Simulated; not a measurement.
The input, for the program:

```yaml
crystal:
  periodic: [false, false, false]
  atoms:
    - {symbol: As, position_ang: [0.000000, 0.000000, 0.000000]}
    - {symbol: H, position_ang: [2.046319, 2.052803, 2.048835]}
    - {symbol: H, position_ang: [-2.054680, -2.043479, 2.049787]}
    - {symbol: H, position_ang: [-2.043952, 2.045827, -2.058153]}
    - {symbol: H, position_ang: [2.052313, -2.055150, -2.040469]}
basis:
  gaussian: {orbitals: 6-31G}
total_charge: 1
correlation: {method: sc_nevpt2, electrons: valence, active_space: {window: {electrons: 2, orbitals: 2}}}
scf: {lower_state_search: light}
magnetization: {spin_polarized: true, initial_magnetization: 0}
```

```sh
$ dft run in.yaml --threads 1 --pin off --events-out ev --progress --plain --max-ram 2393MiB
```

(1) What does the program do with this input?

Results:

(1) Refused. The input was made wrong on purpose (active space on unrestricted orbitals), so the run isn't a sound calculation of what was asked.
```
Error: invalid value for `correlation.active_space`: it starts from restricted Hartree–Fock orbitals; set hamiltonian.xc: hf without magnetization.spin_polarized
```

Time and hardware: the run behind this (5 atoms in its input) lasted 0.03 s of wall time on one thread of Arm Neoverse V2. The host was shared, and the program was a development build.
